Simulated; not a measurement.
System: chalcopyrite CdSnP2. Method: r²SCAN+rVV10 (plane waves, PAW).

Settings: plane-wave cutoff 560 eV, 8×8×8 k mesh, Fermi–Dirac smearing 0.01 eV, scalar-relativistic PAW data made under PBE.

Equation-of-state points:

```csv
V (Å³/atom),E − E_lowest (meV/atom),P (GPa)
24.216,9.06,3.00
24.721,2.15,1.41
25.225,0.00,-0.02
25.730,2.10,-1.29
26.234,7.99,-2.43
```

Task: What bulk modulus B0 and pressure derivative B′ does a third-order Birch–Murnaghan fit give?

Result: V0 = 25.219 Å³/atom, B0 = 67.5 GPa, B′ = 4.6 (fit to the energies at full precision).

Shape and atoms are relaxed at each volume.

Note: the relaxation could not lower the start's symmetry, so the cell can be a saddle point above a distorted one; the bulk modulus comes from volumes at which shape and atoms were relaxed.

Spin–orbit coupling is not included.

Static lattice: no zero-point or thermal effects.

The program is a quantum-chemistry and plane-wave code.
